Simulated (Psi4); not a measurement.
# C3H7 (methylethyl) at UOMP2/6-311+G(d,p) (density fitting for correlation)

Aim: the vertical electron affinity of C3H7 (methylethyl) at UOMP2/6-311+G** (density fitting for correlation), from 2 runs. 

The calculation is run with Psi4 1.11.

1 further run of the same task is left out (set aside as unsound or not needed).

**1. Starting point**

C3H7 has 10 atoms, charge 0, and is taken as a doublet. As SMILES, `C[CH]C`. The coordinates come from a PBE0-D4/def2-TZVP relaxation.

Bond lengths: C1–C2 1.481 Å, C2–C3 1.481 Å, C1–H4 1.096 Å, C1–H5 1.092 Å, C1–H6 1.102 Å, C2–H7 1.084 Å, C3–H8 1.096 Å, C3–H9 1.092 Å, C3–H10 1.102 Å. Some angles: C1–C2–C3 120.7°, C1–C2–H7 119.0°, C3–C2–H7 119.0°, C2–C1–H4 111.4°, C2–C1–H5 112.2°, C2–C1–H6 111.9°, C2–C3–H8 111.4°, C2–C3–H9 112.2°, C2–C3–H10 111.9°, H4–C1–H5 108.1°.

**2. The energy at UOMP2/6-311+G(d,p) (density fitting for correlation)**

Contents of calc.in:

```
memory 1.6 GB

molecule {
  0 2
  C     -1.26762828     1.46397083    -1.49118288
  C      0.79746442    -0.28345892    -0.77459874
  C      0.87399833    -1.43524699     1.77483078
  H     -3.12258345     0.68918312    -0.98964957
  H     -1.27046287     1.87763188    -3.51224498
  H     -1.12136348     3.28736757    -0.49605311
  H      2.45928958    -0.39948810    -1.96720490
  H     -0.96508313    -2.23157758     2.30093053
  H      2.28430094    -2.93455570     1.90937928
  H      1.33206795    -0.03401507     3.24579359
  units bohr
  symmetry c1
  no_reorient
  no_com
}

set {
  reference uhf
  puream true
  e_convergence 1e-09
  d_convergence 1e-08
  scf_type pk
  num_frozen_docc 3
  maxiter 200
}

E, wfn = energy("omp2/6-311+G**", return_wfn=True)
```

Command:

```
$ psi4 -i calc.in -o calc.out -n 1
```

calc.out:

```text
[...]
  Running in c1 symmetry.
[...]
  Nuclear repulsion =   75.722075162325197
[...]
  Multiplicity = 2
[...]
  Nalpha       = 13
  Nbeta        = 12
[...]
    Number of basis functions: 108
[...]
   @UHF iter   1:  -117.50762694779594   -5.69819e-01   4.46337e-03 ADIIS/DIIS
[...]
   @UHF iter  14:  -117.66754631067943   -4.12115e-12   5.74300e-09 DIIS
[...]
   @S^2 Observed:                7.642566389E-01
[...]
    Orbital Energies [Eh]
    ---------------------
    Alpha Occupied:
       1A    -11.225203     2A    -11.214010     3A    -11.213970
       4A     -1.066989     5A     -0.936720     6A     -0.789854
       7A     -0.620712     8A     -0.600357     9A     -0.565512
      10A     -0.535726    11A     -0.499007    12A     -0.491991
      13A     -0.323874
    Alpha Virtual:
      14A      0.073638    15A      0.088756    16A      0.093673
      17A      0.104461    18A      0.123960    19A      0.129460
      20A      0.134834    21A      0.156634    22A      0.161353
      23A      0.182789    24A      0.196519    25A      0.198352
[...]
  @UHF Final Energy:  -117.66754631067943
   => Energetics <=
    Nuclear Repulsion Energy =             75.7220751623251971
    One-Electron Energy =                -307.1230876384900057
    Two-Electron Energy =                 113.7334661654853676
    Total Energy =                       -117.6675463106794268
  UHF NO Occupations:
  HONO-2 :   11  A 1.9988303
  HONO-1 :   12  A 1.9963483
[...]
 Multipole Moments:
 ------------------------------------------------------------------------------------
     Multipole            Electronic (a.u.)      Nuclear  (a.u.)        Total (a.u.)
 ------------------------------------------------------------------------------------
 L = 1.  Multiply by 2.5417464519 to convert [e a0] to [Debye]
 Dipole X            :         -2.0029193            2.0191724            0.0162530
 Dipole Y            :          1.3276035           -1.2738644            0.0537392
 Dipole Z            :          2.4918171           -2.4547542            0.0370629
 Magnitude           :                                                    0.0672734
[...]
	Warning: cc_lambda option is changed to TRUE
	For this residual convergence, default PCG convergence is:     1.00e-07
[...]
	DF-SCS-MP2 Total Energy (a.u.)     :  -118.10668792614236
	DF-SOS-MP2 Total Energy (a.u.)     :  -118.10848395578785
[...]
	DF-SCS-OMP2 Total Energy (a.u.)    :  -118.10996197108270
	DF-SOS-OMP2 Total Energy (a.u.)    :  -118.07665453455058
	DF-SCS(N)-OMP2 Total Energy (a.u.) :  -117.83859177596233
[...]
	DF-OMP2 Total Energy (a.u.)        :  -118.10758917360491
[...]
```

Run time: 44 s. Hardware: 1 thread of Intel Xeon Platinum 8559C (Emerald Rapids), shared host; peak memory 0.45 GiB.

**3. The singlet anion at the same level**

Contents of run.py:

```python
import psi4

psi4.set_memory('1600 MB')
psi4.set_num_threads(1)
psi4.core.set_output_file('c3h7.out', False)

molecule = psi4.geometry("""
-1 1
C     -1.26762828     1.46397083    -1.49118288
C      0.79746442    -0.28345892    -0.77459874
C      0.87399833    -1.43524699     1.77483078
H     -3.12258345     0.68918312    -0.98964957
H     -1.27046287     1.87763188    -3.51224498
H     -1.12136348     3.28736757    -0.49605311
H      2.45928958    -0.39948810    -1.96720490
H     -0.96508313    -2.23157758     2.30093053
H      2.28430094    -2.93455570     1.90937928
H      1.33206795    -0.03401507     3.24579359
units au
symmetry c1
""")

psi4.set_options({
    'basis': '6-311+G**',
    'puream': True,
    'e_convergence': 1e-09,
    'd_convergence': 1e-08,
    'scf_type': 'pk',
    'num_frozen_docc': 3,
})

E, wfn = psi4.energy('omp2', molecule=molecule, return_wfn=True)
print('E =', round(E, 9))
```

Command:

```
$ python run.py
```

c3h7.out:

```text
[...]
  Running in c1 symmetry.
[...]
  Nuclear repulsion =   75.722075162325197
[...]
  Multiplicity = 1
[...]
  Nalpha       = 13
  Nbeta        = 13
[...]
    Number of basis functions: 108
[...]
   @RHF iter   1:  -117.26729920643901   -3.29491e-01   6.60374e-03 DIIS/ADIIS
[...]
   @RHF iter  15:  -117.58194553277468   -5.54223e-12   4.37193e-09 DIIS
[...]
    Orbital Energies [Eh]
    ---------------------
    Doubly Occupied:
       1A    -11.009675     2A    -11.009662     3A    -10.925303
       4A     -0.809544     5A     -0.719479     6A     -0.530296
       7A     -0.391856     8A     -0.363174     9A     -0.342638
      10A     -0.319487    11A     -0.270478    12A     -0.251562
      13A      0.021285
[...]
  @RHF Final Energy:  -117.58194553277468
   => Energetics <=
    Nuclear Repulsion Energy =             75.7220751623251971
    One-Electron Energy =                -312.7643043573440309
    Two-Electron Energy =                 119.4602836622441373
    Total Energy =                       -117.5819455327746823
[...]
 Multipole Moments:
 ------------------------------------------------------------------------------------
     Multipole            Electronic (a.u.)      Nuclear  (a.u.)        Total (a.u.)
 ------------------------------------------------------------------------------------
 L = 1.  Multiply by 2.5417464519 to convert [e a0] to [Debye]
 Dipole X            :          0.1866676           -0.5583694           -0.3717017
 Dipole Y            :         -0.0865735            0.3521359            0.2655624
 Dipole Z            :         -0.1993713            0.6788225            0.4794512
 Magnitude           :                                                    0.6622379
[...]
	Warning: cc_lambda option is changed to TRUE
	For this residual convergence, default PCG convergence is:     1.00e-07
[...]
	DF-MP2 Total Energy (a.u.)         :  -118.06897378397746
[...]
	DF-MP2 Total Energy (a.u.)         :  -118.07431829630050
[...]
	DF-OMP2 Total Energy (a.u.)        :  -118.07431829631345
[...]
```

Standard output:

```text
E = -118.074318296
```

Run time: 21 s. Hardware: 1 thread of Intel Xeon Platinum 8559C (Emerald Rapids), shared host; peak memory 0.45 GiB.

**4. Outcome**

Level: UOMP2/6-311+G** (density fitting for correlation), 3 core orbitals frozen.

| quantity | value |
| --- | --- |
| doublet C3H7: total energy | -118.10759 Eh |
| doublet C3H7: HOMO energy (Hartree–Fock orbitals) (highest over α and β) | -8.81 eV |
| doublet C3H7: LUMO energy (Hartree–Fock orbitals) (lowest over α and β) | 2.00 eV |
| doublet C3H7: correlation energy (3 core orbitals frozen) | -440.0 mEh |
| doublet C3H7: ⟨S²⟩ of the reference determinant | 0.764 |
| singlet anion: total energy | -118.07432 Eh |
| singlet anion: HOMO energy (Hartree–Fock orbitals) | 0.58 eV |
| singlet anion: LUMO energy (Hartree–Fock orbitals) | 5.77 eV |
| singlet anion: HOMO–LUMO gap (to an unbound level, set by the basis) | 5.19 eV |
| singlet anion: correlation energy (3 core orbitals frozen) | -492.4 mEh |
| vertical electron affinity (to the singlet anion) | -0.905 eV |

What this shows: The anion lies 0.91 eV (87.4 kJ/mol) above the neutral: the electron isn't bound at this level, and such a value depends on the basis. The HOMO (singlet anion) lies at positive energy, 0.58 eV: the electron is unbound at this level or held by a compact basis; values depend on the basis.
